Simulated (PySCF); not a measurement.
**15N chemical shifts**

Averaged over atoms made equivalent by symmetry, fast rotation or ring inversion, a single conformation, non-relativistic Hamiltonian, in vacuum. GFN2-xTB structure; shieldings: GIAO PBE0/pcSseg-1; PySCF 2.14.0 with density-fitted response routines.

Shieldings were converted by a linear fit to measured shifts: 15N (scatter 6.3 ppm rms vs CH3NO2, solution or neat liquid). Occasional misses reach two or three times the rms, and more in compound classes unlike the fitted ones.

Question: Give the 15N shifts of `C=N/N=C\CC`, `C=C=C/C=C/C#N`, `N#C/C=C\N`, `c1c[nH]cn1`, `CC[C@H](C)n1ncpc1F`.

Answer: 
```tsv
compound	environment	δ (ppm)
[CH2:1]=[N:2]/[N:3]=[CH:4]\[CH2:5][CH3:6]	N2: imine nitrogen	-21.9
[CH2:1]=[N:2]/[N:3]=[CH:4]\[CH2:5][CH3:6]	N3: imine nitrogen	-40.3
C=C=C/C=C/C#N	nitrile nitrogen	-98.8
[N:1]#[C:2]/[CH:3]=[CH:4]\[NH2:5]	N1: nitrile nitrogen	-96.1
[N:1]#[C:2]/[CH:3]=[CH:4]\[NH2:5]	N5: enamine nitrogen	-308.2
[cH:1]1[cH:2][nH:3][cH:4][n:5]1	N5: pyridine-type nitrogen of an azole	-115.8
[cH:1]1[cH:2][nH:3][cH:4][n:5]1	N3: pyrrole-type ring nitrogen	-230.8
[CH3:1][CH2:2][C@H:3]([CH3:4])[n:5]1[n:6][cH:7][p:8][c:9]1[F:10]	N6: pyridine-type nitrogen of an azole	-73.2
[CH3:1][CH2:2][C@H:3]([CH3:4])[n:5]1[n:6][cH:7][p:8][c:9]1[F:10]	N5: pyrrole-type ring nitrogen	-165.5
```

Run times: 5 timed runs behind this (PBE0/pcSseg-1 NMR shielding; inputs of 9 to 20 atoms) needed 4.8 to 38 s of wall time each (median 18 s), on one thread of Arm Neoverse V1 (where recorded). Some hosts were shared, so the times are rough.
